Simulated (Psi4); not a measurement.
# AlHClO (SMILES [O][AlH][Cl]) at UHF/aug-pcseg-1 (sweep point 2)

Aim: the energy change on altering one bond length of AlHClO at UHF/aug-pcseg-1 (sweep point 2), from 2 runs. 

The results are computed with Psi4 1.11.

**1. The structure to begin with**

AlHClO has 4 atoms, charge 0, and is taken as a doublet. As SMILES, `[O][AlH][Cl]`. Geometry: relaxed at PBE0-D4/def2-TZVP.

Bond lengths: O1–Al2 1.729 Å, Al2–Cl3 2.081 Å, Al2–H4 1.566 Å. Angles: O1–Al2–Cl3 116.2°, O1–Al2–H4 118.8°, Cl3–Al2–H4 125.0°.

**2. The energy at UHF/aug-pcseg-1 (sweep point 2)**

job.in

```
memory 1.6 GB

molecule molecule1 {
  0 2
  O      0.290600    -1.035900     1.350600
  Al     0.118400     0.049000     0.015600
  Cl    -1.573200    -0.210600    -1.168800
  H      1.219700     1.137300    -0.217800
  symmetry c1
}

set {
  basis aug-pcseg-1
  reference uhf
  puream true
  scf_type pk
  maxiter 150
}

energy_value, wavefunction = energy('scf', return_wfn=True)
```

On the command line:

```bash
psi4 -n 1 job.in job.out
```

job.out (excerpt; [...] marks lines left out):

```text
[...]
  Running in c1 symmetry.
[...]
  Nuclear repulsion =  118.890581239465817
[...]
  Multiplicity = 2
[...]
  Nalpha       = 20
  Nbeta        = 19
[...]
    Number of basis functions: 86
[...]
   @UHF iter   1:  -776.39515029406391   -6.80098e-01   8.55579e-03 ADIIS/DIIS
[...]
   @UHF iter  16:  -776.86449378325381   -7.95228e-09   2.73148e-07 DIIS
[...]
   @S^2 Observed:                7.574752002E-01
[...]
    Orbital Energies [Eh]
    ---------------------
    Alpha Occupied:
       1A   -104.799459     2A    -58.506380     3A    -20.603163
       4A    -10.543768     5A     -8.023002     6A     -8.020807
       7A     -8.020713     8A     -4.944033     9A     -3.267548
      10A     -3.266991    11A     -3.265326    12A     -1.349325
      13A     -1.092106    14A     -0.650545    15A     -0.630693
      16A     -0.556789    17A     -0.556201    18A     -0.501255
      19A     -0.485584    20A     -0.473386
    Alpha Virtual:
      21A      0.023498    22A      0.025335    23A      0.032521
      24A      0.032956    25A      0.065696    26A      0.077809
[...]
  @UHF Final Energy:  -776.86449378325381
   => Energetics <=
    Nuclear Repulsion Energy =            118.8905812394658170
    One-Electron Energy =               -1313.3457154184986848
    Two-Electron Energy =                 417.5906403957791326
    Total Energy =                       -776.8644937832538062
  UHF NO Occupations:
  HONO-2 :   18  A 1.9986752
  HONO-1 :   19  A 1.9983041
[...]
 Multipole Moments:
 ------------------------------------------------------------------------------------
     Multipole            Electronic (a.u.)      Nuclear  (a.u.)        Total (a.u.)
 ------------------------------------------------------------------------------------
 L = 1.  Multiply by 2.5417464519 to convert [e a0] to [Debye]
 Dipole X            :         -1.6356890            1.9511550            0.3154660
 Dipole Y            :         -0.5030912            0.9637097            0.4606185
 Dipole Z            :         -0.8699326            0.6403065           -0.2296261
 Magnitude           :                                                    0.6036690
[...]
```

Run time: 3.3 s. Hardware: 1 thread of Intel Xeon 6975P-C (Granite Rapids), shared host; peak memory 0.3 GiB.

**3. The distorted shape**

calc.dat

```
memory 1600 mb

molecule molecule1 {
  0 2
  O      0.325039    -1.252875     1.617594
  Al     0.118400     0.049000     0.015600
  Cl    -1.573200    -0.210600    -1.168800
  H      1.219700     1.137300    -0.217800
  symmetry c1
}

set basis aug-pcseg-1
set reference uhf
set puream true
set scf_type pk
set maxiter 150

energy_value = energy("scf")
```

On the command line:

```bash
psi4 -n 1 calc.dat calc.out
```

calc.out (excerpt; [...] marks lines left out):

```text
[...]
  Running in c1 symmetry.
[...]
  Nuclear repulsion =  111.625426149871615
[...]
  Multiplicity = 2
[...]
  Nalpha       = 20
  Nbeta        = 19
[...]
    Number of basis functions: 86
[...]
   @UHF iter   1:  -776.29826669309443   -7.57566e-01   8.60613e-03 ADIIS/DIIS
[...]
   @UHF iter  16:  -776.83348255860744   -1.20676e-07   7.30708e-07 DIIS
[...]
   @S^2 Observed:                7.653235817E-01
[...]
    Orbital Energies [Eh]
    ---------------------
    Alpha Occupied:
       1A   -104.811170     2A    -58.546632     3A    -20.583263
       4A    -10.555289     5A     -8.034399     6A     -8.032314
       7A     -8.032115     8A     -4.974874     9A     -3.299567
      10A     -3.297992    11A     -3.295104    12A     -1.289049
      13A     -1.102452    14A     -0.607853    15A     -0.604092
      16A     -0.532811    17A     -0.513193    18A     -0.511786
      19A     -0.494623    20A     -0.480640
    Alpha Virtual:
      21A      0.017929    22A      0.023321    23A      0.029793
      24A      0.033636    25A      0.054083    26A      0.070171
[...]
  @UHF Final Energy:  -776.83348255860744
   => Energetics <=
    Nuclear Repulsion Energy =            111.6254261498716147
    One-Electron Energy =               -1298.6506863966567380
    Two-Electron Energy =                 410.1917776881777513
    Total Energy =                       -776.8334825586073293
  UHF NO Occupations:
  HONO-2 :   18  A 1.9981206
  HONO-1 :   19  A 1.9956617
[...]
 Multipole Moments:
 ------------------------------------------------------------------------------------
     Multipole            Electronic (a.u.)      Nuclear  (a.u.)        Total (a.u.)
 ------------------------------------------------------------------------------------
 L = 1.  Multiply by 2.5417464519 to convert [e a0] to [Debye]
 Dipole X            :         -1.7168505            1.9576037            0.2407532
 Dipole Y            :         -0.1381768            0.9230810            0.7849042
 Dipole Z            :         -1.3391372            0.6903013           -0.6488359
 Magnitude           :                                                    1.0464343
[...]
```

Run time: 3.3 s. Hardware: 1 thread of Intel Xeon 6975P-C (Granite Rapids), shared host; peak memory 0.3 GiB.

**4. Summary of results**

At UHF/aug-pcseg-1 (sweep point 2):

| quantity | value |
| --- | --- |
| first shape: total energy | -776.86449 Eh |
| first shape: dipole moment | 1.53 D |
| first shape: HOMO energy (highest over α and β) | -12.78 eV |
| first shape: LUMO energy (lowest over α and β) | 0.64 eV |
| first shape: ⟨S²⟩ | 0.757 |
| distorted shape: total energy | -776.83348 Eh |
| distorted shape: dipole moment | 2.66 D |
| distorted shape: HOMO energy (highest over α and β) | -12.28 eV |
| distorted shape: LUMO energy (lowest over α and β) | 0.49 eV |
| distorted shape: ⟨S²⟩ | 0.765 |
| energy change with the O1–Al2 bond stretched from 1.729 to 2.075 Å | 0.844 eV |

In words: With the O1–Al2 bond stretched from 1.729 to 2.075 Å the energy rises by 0.84 eV (19.5 kcal/mol). The first shape isn't relaxed at this level, so the change isn't measured from a minimum.
